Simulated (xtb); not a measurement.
xtb input (GFN2-xTB):

```bash
xtb mol.xyz --gfn 2 --ohess tight --chrg -1 --uhf 1
```
mol.xyz:
```
6

C     -0.68872765    -0.00382498    -0.00005753
C      0.68591671     0.07791691    -0.03518317
H     -1.30497895     0.83011062     0.13938370
H     -1.19400680    -1.00527612    -0.14060765
H      1.27318685    -0.80633951    -0.14578215
H      1.20359675     0.95487602     0.17524747
```

End of the output:

```
    mode    ω/cm⁻¹     T·S(HO)/kcal·mol⁻¹    T·S(FR)/kcal·mol⁻¹   T·S(vib)
   ------------------------------------------------------------------------
   ------------------------------------------------------------------------
Note: The following floating-point exceptions are signalling: IEEE_DENORMAL
normal termination of xtb

   temp. (K)  partition function   enthalpy   heat capacity  entropy
                                   cal/mol     cal/K/mol   cal/K/mol   J/K/mol
 298.15  VIB   1.22                  339.311      3.802      1.528
         ROT  0.154E+04              888.752      2.981     17.560
         INT  0.187E+04             1228.063      6.783     19.088
         TR   0.144E+27             1481.254      4.968     35.913
         TOT                        2709.3171    11.7514    55.0013   230.1256

       T/K    H(0)-H(T)+PV         H(T)/Eh          T*S/Eh         G(T)/Eh
   ------------------------------------------------------------------------
    298.15    0.431757E-02    0.482431E-01    0.261329E-01    0.221102E-01
   ------------------------------------------------------------------------

         :::::::::::::::::::::::::::::::::::::::::::::::::::::
         ::                  THERMODYNAMIC                  ::
         :::::::::::::::::::::::::::::::::::::::::::::::::::::
         :: total free energy          -6.317469813469 Eh   ::
         ::.................................................::
         :: total energy               -6.339579996921 Eh   ::
         :: zero point energy           0.043925527951 Eh   ::
         :: G(RRHO) w/o ZPVE           -0.021815344500 Eh   ::
         :: G(RRHO) contrib.            0.022110183452 Eh   ::
         :::::::::::::::::::::::::::::::::::::::::::::::::::::

optimized geometry written to: xtbopt.xyz

           -------------------------------------------------
          | TOTAL ENERGY               -6.339579996921 Eh   |
          | TOTAL ENTHALPY             -6.291336897375 Eh   |
          | TOTAL FREE ENERGY          -6.317469813469 Eh   |
          | GRADIENT NORM               0.000132694228 Eh/α |
          | HOMO-LUMO GAP               9.540196635348 eV   |
           -------------------------------------------------

------------------------------------------------------------------------
------------------------------------------------------------------------
 total:
 SCF:
 ANC optimizer:
 analytical hessian:
```
